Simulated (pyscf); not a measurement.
Thermochemistry of product channels of F–W(F)(F)–F (SMILES [F][W]([F])([F])[F]) [singlet] + BH₃ (SMILES B) on the singlet surface, in kJ/mol, from ωB97M-D3(BJ)/def2-TZVP energies (ideal gas, 1 atm, RRHO with modes under 100 cm⁻¹ raised to 100, one conformer, R ln 2 for chiral ones without a mode under 150 cm⁻¹). Structures and frequencies: ωB97X-D3(BJ)/def2-SVP in PySCF.

```tsv
products	ΔE	ΔH(298 K)	ΔG(298 K)	ΔG(600 K)
F–WH(F)–F (SMILES [F][WH]([F])[F]) [singlet] + H₂B–F (SMILES BF)	+3.6	+6.0	-2.7	-10.6
F–WH₂(F)(F)–F (SMILES [F][WH2]([F])([F])[F]) + BH (SMILES [BH]) [singlet]	+360.1	+351.4	+354.7	+357.4
```

These are energies of the channels, which say nothing of barriers. F–WH(F)–F [singlet] is an excited spin state, 42.6 kJ/mol over the triplet at ωB97X-D3(BJ)/def2-TZVP. The reactant WF₄ is also a d² tungsten(IV) species, for which a triplet may lie lower; its triplet is not compared here, so its singlet should not be taken for the ground state. A restricted singlet here is unstable towards spin polarisation, as is usual where a triplet lies low; its energy is less safe. Elements past Kr carry the def2 core potentials, without spin-orbit coupling.
